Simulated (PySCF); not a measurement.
ethane (C2H6), SMILES CC. Atoms are numbered in the order given.

```xyz
8

C      0.0000     0.0000    -0.7616
C      0.0000     0.0000     0.7616
H     -0.8813    -0.5088    -1.1594
H      0.8813    -0.5088    -1.1594
H      0.0000     1.0177    -1.1594
H     -0.8813     0.5088     1.1594
H      0.8813     0.5088     1.1594
H      0.0000    -1.0177     1.1594
```
Charge 0, spin multiplicity 1.

Coordinates come from a r2SCAN-D4/def2-TZVP optimisation.

The numbers are results of PBE/def2-TZVPD run with PySCF, not measurements.

Mulliken values depend strongly on the basis, most of all with diffuse functions as here. ESP charges are fitted to the potential on shells at 1.4 to 2.0 van der Waals radii. Atomic charges (e):

```tsv
atom	Mulliken	meta-Löwdin	ESP fit	IAO
C1	-0.59	-0.34	-0.04	-0.43
C2	-0.59	-0.34	-0.04	-0.43
H3	0.20	0.11	0.01	0.14
H4	0.20	0.11	0.01	0.14
H5	0.20	0.11	0.01	0.14
H6	0.20	0.11	0.01	0.14
H7	0.20	0.11	0.01	0.14
H8	0.20	0.11	0.01	0.14
```
